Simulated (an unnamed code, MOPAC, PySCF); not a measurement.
Dimer: HF (SMILES F) (first 2 atoms) with HF (SMILES F); geometry from B3LYP-D3(BJ)/def2-TZVP, rigid monomers moved along the line of their centres of mass till F1···H4 is 1.62 Å.
(charge 0, multiplicity 1):
```xyz
4

F     -0.00194    -0.04565     0.24124
H     -0.53058    -0.70195    -0.14685
F     -0.13499    -0.31957     2.75802
H      0.01017    -0.09777     1.86467
```

```tsv
level	interaction energy (meV)	minus CCSD(T)/CBS(aug-cc-pVTZ, aug-cc-pVQZ)	cost
AM1	49.8	221.8	-
PM3	-158.5	13.5	-
PM6	294.3	466.3	-
PM7	485.5	657.5	-
HF/STO-3G (no counterpoise)	-240.7	-68.7	-
HF/6-31G* (no counterpoise)	-228.7	-56.7	-
HF/aug-cc-pVDZ	-109.6	62.4	-
HF/aug-cc-pVQZ	-120.0	52.0	-
r2SCAN-D3(BJ)/def2-TZVPPD	-198.0	-26.0	×2
B3LYP/def2-TZVPPD	-161.2	10.8	×1
PBE0/def2-TZVPPD	-179.3	-7.3	×1
PBE0-D3(BJ)/def2-TZVPPD	-188.2	-16.2	×1
M06-2X/6-31G* (no counterpoise)	-320.8	-148.7	-
wB97M-V/def2-TZVPPD	-171.2	0.8	×3
MP2/6-31G* (no counterpoise)	-292.2	-120.2	-
CCSD/aug-cc-pVTZ	-142.0	30.0	-
CCSD(T)/aug-cc-pVDZ	-121.0	51.0	×2
CCSD(T)/aug-cc-pVTZ	-150.8	21.2	×20
CCSD(T)/aug-cc-pVQZ	-164.7	7.3	×100*
CCSD(T)/CBS(aug-cc-pVTZ, aug-cc-pVQZ)	-172.0	0.0	×100*
```

 The comparison column counts from a level with limits of its own.

The rows run from -320.8 (M06-2X/6-31G* (no counterpoise)) to 485.5 meV (PM7). From aug-cc-pVDZ to aug-cc-pVQZ CCSD(T) changes by -43.7. The dispersion term adds -8.9 in PBE0-D3(BJ). The 3 functionals in def2-TZVPPD without D3 or D4 span 18.1, from PBE0 to B3LYP.

Monomers are frozen at their geometry in the pair; levels with a basis set take the counterpoise correction. Rows marked so take none.

Correlated levels freeze the cores. CBS: X⁻³ extrapolation of the correlation energy, Hartree–Fock from the larger set. Rows in 6-31G*, STO-3G carry no dispersion term and start afresh at each structure (6-31G* with six Cartesian d functions). MP2/6-31G* freezes PySCF's default core. The state reached by AM1, PM3, PM6, PM7 isn't checked; PM7 holds dispersion and hydrogen-bond terms.

Programs: unnamed code (Gaussian orbitals); MOPAC for AM1, PM3, PM6, PM7 (differences of heats of formation); PySCF for 6-31G* rows, STO-3G rows, the dispersion terms.

Costs are rough ratios of core time to PBE/def2-TZVPPD (about 1.2 s over the structures, on one shared machine); a dash marks a level with no comparable run of its own. A star marks coupled-cluster runs past 200 virtual orbitals, where the program's memory plan changes under this machine's limit, so their costs aren't comparable with smaller runs.

The unnamed code is an electronic-structure program.
